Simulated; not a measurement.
Ge (P4₃2₁2, No. 96, 12 atoms in the cell; start mp-137; another form than the element's usual one), treated with HSE06 (plane waves, PAW).

Run with plane-wave cutoff 500 eV, 4×4×4 k mesh, gaussian smearing 0.02 eV, scalar-relativistic PAW data made under PBE.

Cell (relaxed with r²SCAN):

Space group P4₃2₁2 (No. 96); a = 5.950 Å, b = 5.950 Å, c = 7.084 Å, α = 90.00°, β = 90.00°, γ = 90.00°

| atom | site | symmetry | x | y | z |
|---|---|---|---|---|---|
| Ge | 4a | ..2 | 0.0845 | 0.0845 | 0.0000 |
| Ge | 8b | 1 | 0.1694 | 0.3727 | 0.2445 |

**Question.** What does this level give for the band gap?

**Answer.** 
* **band gap**: 1.50 eV (on the SCF k mesh)

Note: cell and atoms aren't relaxed at this level (largest force component 0.05 eV/Å, pressure -0.2 GPa).

Spin–orbit coupling is not included.

Computed values are for the static lattice.

A start named mp-… is a Materials Project structure, which need not be a measured phase.
